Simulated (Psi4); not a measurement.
# CH6Al− (SMILES [CH3][AlH3-]), step by step, part 3 of 3

Psi4 1.11.

## Step 6: Doublet neutral CH6Al: a structure relaxation at UBLYP-D3(BJ)/cc-pVDZ (density fitting) (run 5)

ch6al.dat reads:

```
memory 1600 mb

molecule molecule1 {
  0 2
  C
  Al 1 2.070979
  H 1 1.116324 2 112.70291
  H 1 1.116332 3 106.06902 2 123.72761
  H 1 1.116327 3 106.06997 4 112.50456
  H 2 1.660365 1 109.83741 3 -119.9406
  H 2 1.660365 6 109.11004 1 120.4325
  H 2 1.660353 7 109.10459 6 -119.11851
  units angstrom
  symmetry c1
}

set basis cc-pVDZ
set reference uks
set level_shift 0.3
set level_shift_cutoff 1e-09
set d_convergence 1e-06
set maxiter 150

energy_value, wavefunction = optimize("blyp-d3bj", return_wfn=True)
```

Command:

```
$ psi4 ch6al.dat ch6al.out -n 1
```

ch6al.out:

```text
Psi4 1.11 release

gradient() will perform analytic gradient computation.

   => Loading Basis Set <=

    Name: CC-PVDZ
    Role: ORBITAL
    Keyword: BASIS

   => BLYP-D3(BJ): Empirical Dispersion <=

        s6 =       1.000000
        s8 =       2.699600
        a1 =       0.429800
        a2 =       4.235900

         ---------------------------------------------------------
                                   SCF
                              UKS Reference
                        1 Threads,   1525 MiB Core
         ---------------------------------------------------------

  ==> Geometry <==

    Molecular point group: c1
    Full point group: C1

    Geometry (in Angstrom), charge = 0, multiplicity = 2:

       Center              X                  Y                   Z               Mass
    ------------   -----------------  -----------------  -----------------  -----------------
         C            0.000015901981     0.000008813062    -1.388920833770    12.000000000000
         AL           0.000015901981     0.000008813062     0.682058166230    26.981538530000
         H            0.000015901981     1.029838342165    -1.819769315213     1.007825032230
[... 4 lines of this table left out ...]
         H           -0.001761624979     1.561820262510     1.245541902798     1.007825032230

  Running in c1 symmetry.

  Rotational constants: A =      1.59292  B =      0.30270  C =      0.30269 [cm^-1]
  Rotational constants: A =  47754.60759  B =   9074.60872  C =   9074.55141 [MHz]
  Nuclear repulsion =   54.452707006989606

  Charge       = 0
  Multiplicity = 2
  Electrons    = 25
  Nalpha       = 13
  Nbeta        = 12

  ==> Algorithm <==

  SCF Algorithm Type is DF.
  DIIS enabled.
  MOM disabled.
  Fractional occupation disabled.
  Guess Type is SAD.
  Energy threshold   = 1.00e-08
  Density threshold  = 1.00e-06
  Integral threshold = 1.00e-12

  ==> Primary Basis <==

  Basis Set: CC-PVDZ
    Blend: CC-PVDZ
    Number of shells: 32
    Number of basis functions: 62
    Number of Cartesian functions: 64
    Spherical Harmonics?: true
    Max angular momentum: 2

  ==> DFT Potential <==

   => LibXC <=

    Version 7.1.2

   => Composite Functional: BLYP-D3BJ2B <=

    BLYP GGA Exchange-Correlation Functional

    Deriv               =              1
    GGA                 =           TRUE
    Meta                =          FALSE

    Exchange Hybrid     =          FALSE
    MP2 Hybrid          =          FALSE

   => Exchange Functionals <=

    1.0000     XC_GGA_X_B88

   => Correlation Functionals <=

    1.0000     XC_GGA_C_LYP

   => LibXC Density Thresholds  <==

    XC_GGA_C_LYP:  1.00E-14
    XC_GGA_X_B88:  1.00E-15

   => Molecular Quadrature <=

    Radial Scheme          =       TREUTLER
    Pruning Scheme         =           NONE
    Nuclear Scheme         =       TREUTLER

    Blocking Scheme        =         OCTREE
    BS radius alpha        =              1
    Pruning alpha          =              1
    Radial Points          =             75
    Spherical Points       =            302
    Total Points           =         174437
    Total Blocks           =           1357
    Max Points             =            256
    Max Functions          =             62
    Weights Tolerance      =       1.00E-15

   => Loading Basis Set <=

    Name: (CC-PVDZ AUX)
    Role: JKFIT
    Keyword: DF_BASIS_SCF

  ==> Integral Setup <==

  DFHelper Memory: AOs need 0.011 GiB; user supplied 0.829 GiB.
  SCF_SUBTYPE=INCORE selected. In-core MEM_DF algorithm will be used.
  Using in-core AOs.

  ==> MemDFJK: Density-Fitted J/K Matrices <==

    J tasked:                   Yes
    K tasked:                    No
    wK tasked:                   No
    Memory [MiB]:               848
    Algorithm:                 Core
    Schwarz Cutoff:           1E-12
    Mask sparsity (%):       0.0000
    Fitting Condition:        1E-10

   => Auxiliary Basis Set <=

  Basis Set: (CC-PVDZ AUX)
    Blend: CC-PVDZ-JKFIT
    Number of shells: 114
    Number of basis functions: 320
    Number of Cartesian functions: 361
    Spherical Harmonics?: true
    Max angular momentum: 3

  Cached 100.0% of DFT collocation blocks in 0.289 [GiB].

  Minimum eigenvalue in the overlap matrix is 1.5468125248E-02.
  Reciprocal condition number of the overlap matrix is 3.0871551211E-03.
    Using symmetric orthogonalization.

  ==> Pre-Iterations <==

  SCF Guess: Superposition of Atomic Densities via on-the-fly atomic UHF (no occupation information).

   -------------------------
    Irrep   Nso     Nmo
   -------------------------
     A         62      62
   -------------------------
    Total      62      62
   -------------------------

  ==> Iterations <==

                           Total Energy        Delta E     RMS |[F,P]|

[... 8 lines left out ...]
   @DF-UKS iter   8:  -283.98253830145995   -1.48525e-04   8.14516e-05 DIIS/SHIFT
[... 12 lines left out ...]
  Energy and wave function converged.
[... 64 lines left out ...]
    Empirical Dispersion Energy =          -0.0079484803769323
[... 288 lines left out ...]
                           Total Energy        Delta E     RMS |[F,P]|
[... 13 lines left out ...]
   @DF-UKS iter  82:  -283.99261106469544   -9.40247e-10   2.26550e-06 DIIS/SHIFT
[... 19 lines left out ...]
   @S^2 Observed:                7.541642791E-01
[... 44 lines left out ...]
 Dipole X            :          0.0006290           -0.0007110           -0.0000821
[... 215 lines left out ...]
   @DF-UKS iter   2:  -283.99798742781496   -1.21558e-03   6.94932e-04 ADIIS/DIIS/SHIFT
[... 11 lines left out ...]
   @DF-UKS iter  14:  -283.99906499733436   -1.04688e-07   7.41327e-06 DIIS/SHIFT
[... 11 lines left out ...]
   @DF-UKS iter  26:  -283.99906545510345   -9.52485e-09   2.74942e-06 DIIS/SHIFT
[... 19 lines left out ...]
   @Spin Contamination Metric:   3.941556813E-03
[... 21 lines left out ...]
    VV10 Nonlocal Energy =                  0.0000000000000000
[... 238 lines left out ...]
   @DF-UKS iter   0:  -283.99919968466270   -2.83999e+02   6.55028e-04 SHIFT
[... 19 lines left out ...]
   @Spin Contamination Metric:   3.885540186E-03
[... 21 lines left out ...]
    VV10 Nonlocal Energy =                  0.0000000000000000
[... 221 lines left out ...]
   @DF-UKS iter   0:  -283.99515807610101   -2.83995e+02   1.05828e-03 SHIFT
[... 11 lines left out ...]
   @DF-UKS iter  12:  -284.00154060430316   -4.15009e-08   2.72427e-06 DIIS/SHIFT
[... 11 lines left out ...]
  Energy and wave function converged.
[... 29 lines left out ...]
    Empirical Dispersion Energy =          -0.0081598782356476
[... 237 lines left out ...]
                           Total Energy        Delta E     RMS |[F,P]|
[... 12 lines left out ...]
   @DF-UKS iter  11:  -284.00211873536517   -1.79046e-07   4.52785e-06 DIIS/SHIFT
[... 19 lines left out ...]
   @Spin Contamination Metric:   3.262799313E-03
[... 21 lines left out ...]
    VV10 Nonlocal Energy =                  0.0000000000000000
[... 221 lines left out ...]
   @DF-UKS iter   0:  -284.00233103831852   -2.84002e+02   9.08082e-04 SHIFT
[... 11 lines left out ...]
   @DF-UKS iter  12:  -284.00278059225337   -3.55694e-07   1.00590e-05 DIIS/SHIFT
[... 11 lines left out ...]
   @DF-UKS iter  24:  -284.00278177712124   -1.56073e-08   2.95332e-06 DIIS/SHIFT
[... 19 lines left out ...]
   @S   Expected:                5.000000000E-01
[... 44 lines left out ...]
 Dipole Y            :         -0.1557048            0.1139510           -0.0417538
[... 273 lines left out ...]
                           Total Energy        Delta E     RMS |[F,P]|
[... 12 lines left out ...]
   @DF-UKS iter  11:  -284.00657787919232   -8.52166e-08   1.81422e-06 DIIS/SHIFT
[... 19 lines left out ...]
   @S   Observed:                5.000000000E-01
[... 44 lines left out ...]
 Dipole Z            :          2.1530865           -3.0716879           -0.9186014
[... 198 lines left out ...]
   @DF-UKS iter   4:  -284.00673808593473   -3.19881e-06   1.14360e-05 DIIS/SHIFT
[... 19 lines left out ...]
   @Spin Contamination Metric:   2.602775853E-03
[... 21 lines left out ...]
    VV10 Nonlocal Energy =                  0.0000000000000000
[... 221 lines left out ...]
   @DF-UKS iter   0:  -284.00717968107989   -2.84007e+02   2.75802e-04 SHIFT
[... 19 lines left out ...]
   @S^2 Observed:                7.525684519E-01
[... 44 lines left out ...]
 Dipole X            :          0.0115593           -0.0106093            0.0009500
[... 198 lines left out ...]
   @DF-UKS iter   2:  -284.00676568269847   -1.04447e-06   1.02672e-05 DIIS/SHIFT
[... 26 lines left out ...]
  @DF-UKS Final Energy:  -284.00676598117423
[... 126 lines left out ...]
	                                 ==> Convergence Check <==
[... 109 lines left out ...]
   @DF-UKS iter   6:  -284.00676387391798   -8.46291e-09   4.80328e-07 DIIS/SHIFT
[... 29 lines left out ...]
    DFT Exchange-Correlation Energy =     -26.1490357957694926
[... 201 lines left out ...]
    Weights Tolerance      =       1.00E-15
[... 39 lines left out ...]
   @S   Observed:                5.000000000E-01
[... 36 lines left out ...]
    Final Occupation by Irrep:
              A
    DOCC [    12 ]
    SOCC [     1 ]
    NA   [    13 ]
    NB   [    12 ]

  @DF-UKS Final Energy:  -284.00676451804100

   => Energetics <=

    Nuclear Repulsion Energy =             51.2271476168808917
    One-Electron Energy =                -492.9972943780157948
    Two-Electron Energy =                 183.9205702678740977
    DFT Exchange-Correlation Energy =     -26.1489753458895748
    Empirical Dispersion Energy =          -0.0082126788905847
    VV10 Nonlocal Energy =                  0.0000000000000000
    Total Energy =                       -284.0067645180409954

  UHF NO Occupations:
  HONO-2 :   11  A 1.9998224
  HONO-1 :   12  A 1.9992391
  HONO-0 :   13  A 1.0000000
  LUNO+0 :   14  A 0.0007609
  LUNO+1 :   15  A 0.0001776
  LUNO+2 :   16  A 0.0001645
  LUNO+3 :   17  A 0.0001628

Computation Completed

Properties will be evaluated at   0.000000,   0.000000,   0.000000 [a0]

Properties computed using the SCF density matrix

 Multipole Moments:

 ------------------------------------------------------------------------------------
     Multipole            Electronic (a.u.)      Nuclear  (a.u.)        Total (a.u.)
 ------------------------------------------------------------------------------------

 L = 1.  Multiply by 2.5417464519 to convert [e a0] to [Debye]
 Dipole X            :         -0.0001220           -0.0014793           -0.0016014
 Dipole Y            :         -0.0016023            0.0006746           -0.0009277
 Dipole Z            :          2.1945911           -3.1047349           -0.9101438
 Magnitude           :                                                    0.9101457

 ------------------------------------------------------------------------------------

	total time  =          5 seconds =       0.08 minutes

         ------------------------------------------------------------
                                   SCF GRAD
         ------------------------------------------------------------

  ==> Geometry <==

    Molecular point group: c1
    Full point group: C1

    Geometry (in Angstrom), charge = 0, multiplicity = 2:

       Center              X                  Y                   Z               Mass
    ------------   -----------------  -----------------  -----------------  -----------------
         C            0.000039780357    -0.000018141723    -1.665511206539    12.000000000000
         AL           0.000039780357    -0.000018141723     0.833633868171    26.981538530000
         H            0.000039780357     1.092581968394    -1.787193651999     1.007825032230
[... 4 lines of this table left out ...]
         H           -1.388629271669     0.803192256371     0.943251677293     1.007825032230

  Nuclear repulsion =   51.227147616880899

   => Molecular Quadrature <=

    Radial Scheme          =       TREUTLER
    Pruning Scheme         =           NONE
    Nuclear Scheme         =       TREUTLER

    Blocking Scheme        =         OCTREE
    BS radius alpha        =              1
    Pruning alpha          =              1
    Radial Points          =             75
    Spherical Points       =            302
    Total Points           =         174465
    Total Blocks           =           1360
    Max Points             =            256
    Max Functions          =             62
    Weights Tolerance      =       1.00E-15

  -Total Gradient:
     Atom            X                  Y                   Z
    ------   -----------------  -----------------  -----------------
       1       -0.000025767791    -0.000028465137     0.000016358355
       2        0.000017387818    -0.000036272242     0.000000836016
       3       -0.000014736950     0.000012669225    -0.000001213012
[... 4 lines of this table left out ...]
       8        0.000010435226     0.000031112624    -0.000015620251

	total time  =          2 seconds =       0.03 minutes

    			-----------------------------------------

    			 OPTKING 3.0: for geometry optimizations

    			        with contributions from

    			-----------------------------------------

	                            ===> Fragment 1 <==

	 Z (Atomic Numbers)          Masses                          Geom
	       6.000000            12.000000          0.00007517 -0.00003428 -3.14736004
	      13.000000            26.981539          0.00007517 -0.00003428  1.57533970
	       1.000000             1.007825          0.00007517  2.06468069 -3.37730654
[... 4 lines of this table left out ...]
	       1.000000             1.007825         -2.62412901  1.51781339  1.78248734

	 - Coordinate -           - BOHR/RAD -       - ANG/DEG -
	 R(1,2)           =         4.722700           2.499145
	 R(1,3)           =         2.077480           1.099355
	 R(1,4)           =         2.077175           1.099194
[... 24 lines of this table left out ...]
	 D(5,1,2,8)       =         3.139226         179.864390

	        --- Internal Coordinate Step in ANG or DEG, aJ/ANG or AJ/DEG ---
	-------------------------------------------------------------------------------
	           Coordinate      Previous         Force          Change          New
	           ----------      --------        ------          ------        ------
	               R(1,2)       2.49915        0.00005        0.00030       2.49945
	               R(1,3)       1.09936       -0.00011       -0.00000       1.09935
	               R(1,4)       1.09919        0.00003        0.00003       1.09923
[... 24 lines of this table left out ...]
	           D(5,1,2,8)     179.86439        0.00000       -0.01162     179.85277
	-------------------------------------------------------------------------------

	                                 ==> Convergence Check <==

	Measures of convergence in internal coordinates in au.

	Criteria marked as inactive (o), active & met (*), and active & unmet ( ).

	----------------------------------------------------------------------------------------------
	   Step    Total Energy     Delta E     Max Force     RMS Force      Max Disp      RMS Disp
	----------------------------------------------------------------------------------------------
	  Convergence Criteria     1.00e-06 *    3.00e-04 *             o    1.20e-03 *             o
	----------------------------------------------------------------------------------------------
	    30    -284.00676452   -6.44e-07 *    5.77e-05 *    2.16e-05 o    3.10e-03      8.52e-04 o  ~
	----------------------------------------------------------------------------------------------

Next Geometry in Ang
	Fragment 1 (Ang)

	    C   0.0008271944  -0.0003250015  -1.6656767825
	   Al  -0.0009105785   0.0005861559   0.8337686096
	    H   0.0003977749   1.0923047971  -1.7870534705
[... 4 lines of this table left out ...]
	    H  -1.3892905347   0.8034607933   0.9470841007

    Final optimized geometry and variables:
    Molecular point group: c1
    Full point group: C1

    Geometry (in Angstrom), charge = 0, multiplicity = 2:

    C
    AL            1    2.499145
    H             1    1.099355      2   96.354821
    H             1    1.099194      3  118.709833      2  101.733227
    H             1    1.099400      3  118.764433      4  157.801197
    H             2    1.606763      1   95.372039      3  -60.012371
    H             2    1.607542      6  119.366705      1   98.068357
    H             2    1.607969      7  119.444914      6 -164.364530

    Psi4 run time: 0:09:37.58

[set-up sections that repeat, and orbital energies of the middle runs, are left out above]
```

On the terminal:

```text
Optimizer: Optimization complete!
```

Wall time 9.7 min (1 thread of AMD EPYC 7R43 (Zen 3), shared host); peak memory 0.6 GiB.

Step by step:

```tsv
step	energy from the first frame kept (eV)	largest force (eV/Å)
0	0.0000	1.6974
2	-0.4379	0.6385
4	-0.5053	0.4002
6	-0.5391	0.3974
8	-0.5976	0.3557
10	-0.6154	0.1534
12	-0.6203	0.0332
14	-0.6225	0.0254
16	-0.6230	0.0164
18	-0.6236	0.0151
20	-0.6274	0.1383
22	-0.5447	0.4016
24	-0.6424	0.0587
26	-0.6472	0.0329
28	-0.6474	0.0128
29	-0.6474	0.0021
```

After the run. Bond lengths: C1–H3 1.099 Å, C1–H4 1.099 Å, C1–H5 1.099 Å, Al2–H6 1.607 Å, Al2–H7 1.608 Å, Al2–H8 1.608 Å. Angles: H3–C1–H4 118.7°, H3–C1–H5 118.8°, H4–C1–H5 118.7°, H6–Al2–H7 119.4°, H6–Al2–H8 119.3°, H7–Al2–H8 119.4°.

## Step 7: The energy at BLYP-D3(BJ)/cc-pVDZ (density fitting) (run 6)

calc.in reads:

```
memory 1600 mb

molecule system {
  -1 1
  C     -0.235307     0.141300    -1.331531
  Al     0.196632    -0.118294     1.116277
  H     -0.539276    -0.899579    -1.512514
  H      0.779639     0.452213    -1.616914
  H     -1.014687     0.910068    -1.230320
  H     -1.301116    -0.566987     1.486568
  H      0.635132     1.414011     1.325924
  H      1.327230    -1.242806     0.909433
}

set {
  basis cc-pVDZ
}

result, w = energy('blyp-d3bj', return_wfn=True)
```

Command:

```
$ psi4 -i calc.in -o calc.out -n 1
```

calc.out, cut to the lines that bear on the results:

```text
[...]
  Running in c1 symmetry.
[...]
  Nuclear repulsion =   51.227151323705414
[...]
  Multiplicity = 1
[...]
  Nalpha       = 13
  Nbeta        = 13
[...]
    Number of basis functions: 62
[...]
   @DF-RKS iter   1:  -283.59316608744518   -2.64662e-01   1.41578e-02 ADIIS/DIIS
[...]
   @DF-RKS iter   9:  -284.07605516398598   -1.15427e-08   2.91803e-07 DIIS
[...]
    Orbital Energies [Eh]
    ---------------------
    Doubly Occupied:
       1A    -55.221907     2A     -9.691456     3A     -3.697259
       4A     -2.309193     5A     -2.306708     6A     -2.306694
       7A     -0.368583     8A     -0.149007     9A     -0.139945
      10A     -0.139861    11A     -0.047762    12A     -0.047222
      13A      0.045668
[...]
  @DF-RKS Final Energy:  -284.07605516398598
   => Energetics <=
    Nuclear Repulsion Energy =             51.2271513237054137
    One-Electron Energy =                -498.9550558494744905
    Two-Electron Energy =                 190.0351748284078610
    DFT Exchange-Correlation Energy =     -26.3751127882208110
    Empirical Dispersion Energy =          -0.0082126784040034
    VV10 Nonlocal Energy =                  0.0000000000000000
    Total Energy =                       -284.0760551639859841
[...]
```

Wall time 16 s (1 thread of AMD EPYC 7R43 (Zen 3), shared host); peak memory 0.56 GiB.

## Step 8: Summary of results

The summary covers parts 1 to 3.

| quantity | value |
| --- | --- |
| run 1, BLYP-D3(BJ)/cc-pVDZ: total energy at the end | -284.11579 Eh |
| run 1, BLYP-D3(BJ)/cc-pVDZ: HOMO energy | -0.64 eV |
| run 1, BLYP-D3(BJ)/cc-pVDZ: LUMO energy | 5.31 eV |
| run 1, BLYP-D3(BJ)/cc-pVDZ: HOMO–LUMO gap (to an unbound level, set by the basis) | 5.96 eV |
| run 1, BLYP-D3(BJ)/cc-pVDZ: dispersion energy | -20.87 kJ/mol |
| doublet neutral CH6Al, run 3: total energy | -283.98297 Eh |
| doublet neutral CH6Al, run 3: dipole moment | 1.46 D |
| doublet neutral CH6Al, run 3: HOMO energy (highest over α and β) | -6.63 eV |
| doublet neutral CH6Al, run 3: dispersion energy | -20.87 kJ/mol |
| doublet neutral CH6Al, run 3: ⟨S²⟩ | 0.754 |
| doublet neutral CH6Al, run 5: total energy at the end | -284.00676 Eh |
| doublet neutral CH6Al, run 5: dipole moment | 2.31 D |
| doublet neutral CH6Al, run 5: HOMO energy (highest over α and β) | -6.62 eV |
| doublet neutral CH6Al, run 5: dispersion energy | -21.56 kJ/mol |
| doublet neutral CH6Al, run 5: ⟨S²⟩ | 0.753 |
| run 6, BLYP-D3(BJ)/cc-pVDZ: total energy | -284.07606 Eh |
| run 6, BLYP-D3(BJ)/cc-pVDZ: HOMO energy | 1.24 eV |
| run 6, BLYP-D3(BJ)/cc-pVDZ: LUMO energy | 4.49 eV |
| run 6, BLYP-D3(BJ)/cc-pVDZ: HOMO–LUMO gap (to an unbound level, set by the basis) | 3.24 eV |
| run 6, BLYP-D3(BJ)/cc-pVDZ: dispersion energy | -21.56 kJ/mol |
| doublet neutral CH6Al, run 2 | no result (not converged) |
| doublet neutral CH6Al, run 4 | no result (not converged) |
| adiabatic ionisation energy (to the doublet neutral, no zero-point term) | 2.967 eV |

In words: The adiabatic ionisation energy (to the doublet neutral, no zero-point term) is 2.97 eV (286 kJ/mol). The optimisation (run 1, BLYP-D3(BJ)/cc-pVDZ) took 4 steps and changed the energy by -0.033 eV. The optimisation (doublet neutral CH6Al, run 5) took 30 steps and changed the energy by -0.647 eV. The HOMO (run 6, BLYP-D3(BJ)/cc-pVDZ) lies at positive energy, 1.24 eV, as semi-local functionals often give for anions; only total energies tell whether the electron is bound. 2 of the 6 runs did not end normally.
